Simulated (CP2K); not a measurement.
**C2H3O (acetyl radical): UPBE/def2-TZVP**

What is the vertical ionisation energy of C2H3O (acetyl radical) at UPBE/def2-TZVP? 

The results are computed with CP2K 2026.2.

2 further runs of the same task are left out: 1 that didn't finish, 1 set aside as unsound or not needed.

## Step 1: The structure to begin with

The species is C2H3O (6 atoms), meant as a doublet with charge 0. As SMILES, `C[C]=O`. The coordinates come from a PBE0-D4/def2-TZVP relaxation.

Bond lengths: C1–C2 1.497 Å, C2–O3 1.175 Å, C1–H4 1.091 Å, C1–H5 1.094 Å, C1–H6 1.092 Å. Angles: C1–C2–O3 129.3°, C2–C1–H4 108.7°, C2–C1–H5 111.4°, C2–C1–H6 108.4°, H4–C1–H5 110.6°, H4–C1–H6 107.1°, H5–C1–H6 110.5°.

## Step 2: The energy at UPBE/def2-TZVP

The input, mol.inp:

```
&FORCE_EVAL
  METHOD QUICKSTEP
  &DFT
    BASIS_SET_FILE_NAME ./def2_tzvp.basis
    POTENTIAL_FILE_NAME POTENTIAL
    MULTIPLICITY 2
    UKS T
    &QS
      METHOD GAPW
      EPS_DEFAULT 1.0E-10
    &END QS
    &MGRID
      CUTOFF 280
      REL_CUTOFF 50
      NGRIDS 4
    &END MGRID
    &POISSON
      PERIODIC NONE
      POISSON_SOLVER MULTIPOLE
    &END POISSON
    &SCF
      SCF_GUESS ATOMIC
      EPS_SCF 1.0E-06
      MAX_SCF 30
      &OT
        MINIMIZER DIIS
        PRECONDITIONER FULL_ALL
      &END OT
      &OUTER_SCF
        EPS_SCF 1.0E-06
        MAX_SCF 8
      &END OUTER_SCF
    &END SCF
    &XC
      &XC_FUNCTIONAL
        &GGA_X_PBE
        &END GGA_X_PBE
        &GGA_C_PBE
        &END GGA_C_PBE
      &END XC_FUNCTIONAL
    &END XC
    &PRINT
      &MOMENTS
        PERIODIC F
        REFERENCE COM
        MAX_MOMENT 1
      &END MOMENTS
      &MO_CUBES
        NLUMO 5
        NHOMO -1
        WRITE_CUBE F
      &END MO_CUBES
      &LOWDIN ON
      &END LOWDIN
      &HIRSHFELD OFF
      &END HIRSHFELD
    &END PRINT
  &END DFT
  &SUBSYS
    &CELL
      ABC 8.7 9.4 9.3
      PERIODIC NONE
    &END CELL
    &COORD
      C     -0.150600     0.360900    -0.246200
      C     -0.095300    -0.937800     0.496900
      O      0.811800    -1.439800     1.050900
      H     -0.929700     0.983800     0.196900
      H      0.814100     0.875700    -0.222400
      H     -0.450200     0.157100    -1.276100
    &END COORD
    &TOPOLOGY
      &CENTER_COORDINATES
      &END CENTER_COORDINATES
    &END TOPOLOGY
    &KIND C
      BASIS_SET def2-TZVP
      POTENTIAL ALL
      LEBEDEV_GRID 194
      RADIAL_GRID 100
    &END KIND
    &KIND O
      BASIS_SET def2-TZVP
      POTENTIAL ALL
      LEBEDEV_GRID 194
      RADIAL_GRID 100
    &END KIND
    &KIND H
      BASIS_SET def2-TZVP
      POTENTIAL ALL
      LEBEDEV_GRID 194
      RADIAL_GRID 100
    &END KIND
  &END SUBSYS
&END FORCE_EVAL
&GLOBAL
  PROJECT_NAME mol
  RUN_TYPE ENERGY
  PRINT_LEVEL MEDIUM
&END GLOBAL
```

Started as:

```console
$ OMP_NUM_THREADS=1 cp2k.psmp -i mol.inp > mol.out 2>&1
```

Output:

```text
CP2K| version string:                                       CP2K version 2026.2
[...]
 GLOBAL| Method name                                                        CP2K
[...]
 GLOBAL| Run type                                                         ENERGY
[...]
 DFT| Spin unrestricted (spin-polarized) Kohn-Sham calculation               UKS
 DFT| Multiplicity                                                             2
[...]
 DFT| Charge                                                                   0
[...]
 FUNCTIONAL| GGA_X_PBE:
[...]
 FUNCTIONAL| GGA_C_PBE:
[...]
 QS| Method:                                                                GAPW
[...]
 QS| Density cutoff [a.u.]:                                                140.0
[...]
 QS| Relative density cutoff [a.u.]:                                        25.0
[...]
                             - Atoms:                                          6
[...]
                             - Spherical basis functions:                    111
[...]
 Number of electrons:                                                         12
[...]
     1 OT DIIS     0.15E+00    1.2     0.16314259      -142.7261435745 -1.43E+02
[...]
     7 OT DIIS     0.15E+00    1.3     0.00000040      -153.0611995880 -7.38E-10
  *** SCF run converged in     7 steps ***
[...]
  Overlap energy of the core charge distribution:               0.00000708308457
  Self energy of the core charge distribution:               -135.36703534257913
  Core Hamiltonian energy:                                    -19.57723184538955
  Hartree energy:                                              43.36533071771773
  Exchange-correlation energy:                                 -7.58613713009064
[...]
                     Mulliken Population Analysis
 #  Atom  Element  Kind  Atomic population (alpha,beta) Net charge  Spin moment
       1     C        1         3.114946     3.114494    -0.229440     0.000452
       2     C        1         3.356586     2.676317    -0.032903     0.680268
       3     O        2         4.182327     3.943162    -0.125488     0.239165
       4     H        3         0.433192     0.428022     0.138786     0.005169
       5     H        3         0.479723     0.409973     0.110303     0.069750
       6     H        3         0.433226     0.428031     0.138742     0.005195
 # Total charge and spin       12.000000    11.000000    -0.000000     1.000000
[...]
  Dipole moment [Debye]
    X= -0.6655615E+00 Y=  0.1955532E+01 Z= -0.1299025E+01  Total=      2.4401931
[...]
 WARNING : did not converge in ot_eigensolver
 number of iterations          299  exceeded maximum
 current gradient / target gradient   1.6652918064033238E-003  /    1.0000000000000001E-005
[...]
 WARNING : did not converge in ot_eigensolver
 number of iterations          299  exceeded maximum
 current gradient / target gradient   8.3834331932407507E-004  /    1.0000000000000001E-005
[...]
 HOMO - LUMO gap [eV] :    6.062522
 ENERGY| Total FORCE_EVAL ( QS ) energy [hartree]           -153.061199587971942
[...]
```

Wall time 52 s (1 thread of Arm Neoverse V2, shared host); peak memory 0.55 GiB.

## Step 3: The singlet cation

mol.inp: that of step 2 with these lines changed.

```diff
@@ -1,3 +1,9 @@
+&GLOBAL
+  PROJECT mol
+  RUN_TYPE ENERGY
+  PRINT_LEVEL MEDIUM
+&END GLOBAL
+
 &FORCE_EVAL
-  METHOD QUICKSTEP
+  METHOD Quickstep
   &DFT
@@ -5,4 +11,3 @@
     POTENTIAL_FILE_NAME POTENTIAL
-    MULTIPLICITY 2
-    UKS T
+    CHARGE 1
     &QS
@@ -22,11 +27,11 @@
       SCF_GUESS ATOMIC
-      EPS_SCF 1.0E-06
-      MAX_SCF 30
+      EPS_SCF 1.0E-07
+      MAX_SCF 40
       &OT
-        MINIMIZER DIIS
-        PRECONDITIONER FULL_ALL
+        MINIMIZER CG
+        PRECONDITIONER FULL_SINGLE_INVERSE
       &END OT
       &OUTER_SCF
-        EPS_SCF 1.0E-06
-        MAX_SCF 8
+        EPS_SCF 1.0E-07
+        MAX_SCF 10
       &END OUTER_SCF
@@ -48,3 +53,3 @@
       &MO_CUBES
-        NLUMO 5
+        NLUMO 3
         NHOMO -1
@@ -95,6 +100 @@
 &END FORCE_EVAL
-&GLOBAL
-  PROJECT_NAME mol
-  RUN_TYPE ENERGY
-  PRINT_LEVEL MEDIUM
-&END GLOBAL
```

Started as:

```console
$ OMP_NUM_THREADS=1 cp2k.psmp -i mol.inp > mol.out 2>&1
```

Output:

```text
CP2K| version string:                                       CP2K version 2026.2
[...]
 GLOBAL| Method name                                                        CP2K
[...]
 GLOBAL| Run type                                                         ENERGY
[...]
 DFT| Spin restricted Kohn-Sham (RKS) calculation                            RKS
 DFT| Multiplicity                                                             1
[...]
 DFT| Charge                                                                   1
[...]
 FUNCTIONAL| GGA_X_PBE:
[...]
 FUNCTIONAL| GGA_C_PBE:
[...]
 QS| Method:                                                                GAPW
[...]
 QS| Density cutoff [a.u.]:                                                140.0
[...]
 QS| Relative density cutoff [a.u.]:                                        25.0
[...]
                             - Atoms:                                          6
[...]
                             - Spherical basis functions:                    111
[...]
 Number of electrons:                                                         22
[...]
     1 OT CG       0.80E-01    0.7     0.50832266      -141.4028647800 -1.41E+02
[...]
    11 OT CG       0.97E-02    0.7     0.00000009      -152.7565350098  6.25E-13
  *** SCF run converged in    11 steps ***
[...]
  Overlap energy of the core charge distribution:               0.00000708308457
  Self energy of the core charge distribution:               -135.36703534257913
  Core Hamiltonian energy:                                    -20.18729930293260
  Hartree energy:                                              44.04131614090793
  Exchange-correlation energy:                                 -7.24330766958036
[...]
                     Mulliken Population Analysis
 #  Atom  Element  Kind  Atomic population                           Net charge
       1     C        1          6.272271                             -0.272271
       2     C        1          5.603901                              0.396099
       3     O        2          7.843434                              0.156566
       4     H        3          0.764281                              0.235719
       5     H        3          0.752404                              0.247596
       6     H        3          0.763708                              0.236292
 # Total charge                             22.000000                  1.000000
[...]
  Dipole moment [Debye]
    X= -0.1532761E+01 Y=  0.1911169E+01 Z= -0.1534267E+01  Total=      2.8906573
[...]
 HOMO - LUMO gap [eV] :    4.704733
 ENERGY| Total FORCE_EVAL ( QS ) energy [hartree]           -152.756535009751417
[...]
```

Run time: 95 s. Hardware: 1 thread of Arm Neoverse V2, shared host; peak memory 0.46 GiB.

## Step 4: What came out

Level: UPBE/def2-TZVP.

```
                                          quantity          value
                       doublet C2H3O: total energy  -153.06120 Eh
                      doublet C2H3O: dipole moment         2.44 D
 doublet C2H3O: HOMO energy (highest over α and β)       -4.21 eV
  doublet C2H3O: LUMO energy (lowest over α and β)       -2.60 eV
                               doublet C2H3O: ⟨S²⟩          0.752
                      singlet cation: total energy  -152.75654 Eh
                       singlet cation: HOMO energy      -17.09 eV
                       singlet cation: LUMO energy      -12.39 eV
                     singlet cation: HOMO–LUMO gap        4.70 eV
vertical ionisation energy (to the singlet cation)       8.290 eV
```

In words: The vertical ionisation energy comes to 8.29 eV (191 kcal/mol). Only the singlet of the ionised species was computed; a triplet could lie lower.
